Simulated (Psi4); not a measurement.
**C2F2 (SMILES FC#CF): r2SCAN/cc-pVTZ**

Aim: the vertical ionisation energy of C2F2 at r2SCAN/cc-pVTZ, from 2 runs. 

The results are computed with Psi4 1.11.

1 further run of the same task is left out (set aside as unsound or not needed).

**1. Starting point**

C2F2 has 4 atoms, charge 0, and is taken as a singlet. SMILES: `FC#CF`. The coordinates come from a PBE0-D4/def2-TZVP relaxation.

Bond lengths: F1–C2 1.277 Å, C2–C3 1.184 Å, C3–F4 1.277 Å. Angles: F1–C2–C3 180.0°, C2–C3–F4 180.0°.

**2. Energy and forces at r2SCAN/cc-pVTZ**

Input file input.inp:

```
memory 1600 MB

molecule system {
  0 1
  F     -0.136400     0.128000     1.852800
  C     -0.033700     0.030200     0.583200
  C      0.061400    -0.060400    -0.593400
  F      0.164100    -0.158200    -1.863000
  units angstrom
  symmetry c1
}

set {
  puream               true
  e_convergence        1e-09
  d_convergence        1e-08
  scf_type             pk
  dft_radial_points    99
  dft_spherical_points 590
}

E = gradient('r2scan/cc-pVTZ')
print_variables()
```

Launch:

```
psi4 input.inp input.out -n 1
```

input.out, shortened:

```text
[...]
  Running in c1 symmetry.
[...]
  Nuclear repulsion =   95.510996951943397
[...]
  Multiplicity = 1
[...]
  Nalpha       = 15
  Nbeta        = 15
[...]
    Number of basis functions: 120
[...]
   @RKS iter   1:  -275.56479185908069   -5.45001e-02   5.05825e-03 ADIIS/DIIS
[...]
   @RKS iter   9:  -275.72503483290279   -8.64020e-12   1.42865e-09 DIIS
[...]
    Orbital Energies [Eh]
    ---------------------
    Doubly Occupied:
       1A    -24.571925     2A    -24.571924     3A    -10.133761
       4A    -10.131146     5A     -1.262069     6A     -1.260826
       7A     -0.753686     8A     -0.611585     9A     -0.580105
      10A     -0.490887    11A     -0.490887    12A     -0.468756
      13A     -0.468756    14A     -0.256705    15A     -0.256705
[...]
  @RKS Final Energy:  -275.72503483290279
   => Energetics <=
    Nuclear Repulsion Energy =             95.5109969519433974
    One-Electron Energy =                -569.4017919251201647
    Two-Electron Energy =                 229.7575807747441559
    DFT Exchange-Correlation Energy =     -31.5918206344701957
    Empirical Dispersion Energy =           0.0000000000000000
    VV10 Nonlocal Energy =                  0.0000000000000000
    Total Energy =                       -275.7250348329027929
[...]
 Multipole Moments:
 ------------------------------------------------------------------------------------
     Multipole            Electronic (a.u.)      Nuclear  (a.u.)        Total (a.u.)
 ------------------------------------------------------------------------------------
 L = 1.  Multiply by 2.5417464519 to convert [e a0] to [Debye]
 Dipole X            :          0.0000000            0.0000000            0.0000000
 Dipole Y            :          0.0000000           -0.0000000            0.0000000
 Dipole Z            :          0.0000000           -0.0000000            0.0000000
 Magnitude           :                                                    0.0000000
[...]
  -Total Gradient:
     Atom            X                  Y                   Z
    ------   -----------------  -----------------  -----------------
       1       -0.000000312042    -0.000000105411    -0.005534899050
       2        0.000000503165     0.000000169977    -0.001777375496
       3       -0.000000503165    -0.000000169977     0.001777375494
       4        0.000000312042     0.000000105411     0.005534899054
[...]
```

It took 26 s on 1 thread of Intel Xeon 6975P-C (Granite Rapids), shared host; peak memory 0.76 GiB.

**3. The doublet cation: the energy at U-r2SCAN/cc-pVTZ**

Input file input.inp:

```
memory 1600 MB

molecule geom {
  1 2
  F     -0.25775864     0.24188494     3.50128456
  C     -0.06368377     0.05706973     1.10208828
  C      0.11602918    -0.11413946    -1.12136348
  F      0.31010406    -0.29895467    -3.52055977
  units bohr
  symmetry c1
  no_reorient
  no_com
}

set globals {
  reference            uks
  puream               true
  e_convergence        1e-09
  d_convergence        1e-08
  scf_type             pk
  dft_radial_points    99
  dft_spherical_points 590
  maxiter              100
}

e, wfn = energy('r2scan/cc-pVTZ', return_wfn=True)
oeprop(wfn, 'MAYER_INDICES', 'WIBERG_LOWDIN_INDICES', 'QUADRUPOLE')
print_variables()
```

Launch:

```
psi4 -i input.inp -o input.out -n 1
```

input.out, shortened:

```text
[...]
  Running in c1 symmetry.
[...]
  Nuclear repulsion =   95.510997052494560
[...]
  Multiplicity = 2
[...]
  Nalpha       = 15
  Nbeta        = 14
[...]
    Number of basis functions: 120
[...]
   @UKS iter   1:  -275.21844368571692    2.91848e-01   4.12388e-03 ADIIS/DIIS
[...]
   @UKS iter  11:  -275.32461024732379   -1.93268e-12   3.77023e-09 DIIS
[...]
   @S^2 Observed:                7.527881093E-01
[...]
  @UKS Final Energy:  -275.32461024732379
   => Energetics <=
    Nuclear Repulsion Energy =             95.5109970524945595
    One-Electron Energy =                -559.7295929183081853
    Two-Electron Energy =                 220.0940604782674370
    DFT Exchange-Correlation Energy =     -31.2000748597775690
    Empirical Dispersion Energy =           0.0000000000000000
    VV10 Nonlocal Energy =                  0.0000000000000000
    Total Energy =                       -275.3246102473237897
[...]
 Multipole Moments:
 ------------------------------------------------------------------------------------
     Multipole            Electronic (a.u.)      Nuclear  (a.u.)        Total (a.u.)
 ------------------------------------------------------------------------------------
 L = 1.  Multiply by 2.5417464519 to convert [e a0] to [Debye]
 Dipole X            :         -0.7590087            0.7851812            0.0261726
 Dipole Y            :          0.8275112           -0.8560460           -0.0285347
 Dipole Z            :          0.2794921           -0.2891281           -0.0096360
 Magnitude           :                                                    0.0399010
 L = 2.  Multiply by 1.3450342976 to convert [e a0^2] to [Debye ang]
 Quadrupole XX       :        -14.7508817            1.5685468          -13.1823349
 Quadrupole XY       :          1.8343341           -1.4967625            0.3375716
[...]
```

Run time: 29 s. Hardware: 1 thread of Intel Xeon 6975P-C (Granite Rapids), shared host; peak memory 0.74 GiB.

**4. Results**

At r2SCAN/cc-pVTZ:

| quantity | value |
| --- | --- |
| singlet C2F2: total energy | -275.72503 Eh |
| singlet C2F2: dipole moment | 0.00 D |
| singlet C2F2: HOMO energy | -6.99 eV |
| singlet C2F2: LUMO energy | 0.15 eV |
| singlet C2F2: HOMO–LUMO gap | 7.13 eV |
| singlet C2F2: largest force on an atom | 0.285 eV/Å |
| doublet cation: total energy | -275.32461 Eh |
| doublet cation: HOMO energy (highest over α and β) | -15.74 eV |
| doublet cation: LUMO energy (lowest over α and β) | -14.71 eV |
| doublet cation: ⟨S²⟩ | 0.753 |
| vertical ionisation energy (to the doublet cation) | 10.896 eV |

In words: The vertical ionisation energy comes to 10.90 eV (1051 kJ/mol). The largest force (singlet C2F2) is 0.28 eV/Å: the shape isn't a stationary point for this species at this level. −ε(HOMO) before ionisation, 6.99 eV, is 3.91 eV below this ionisation energy.
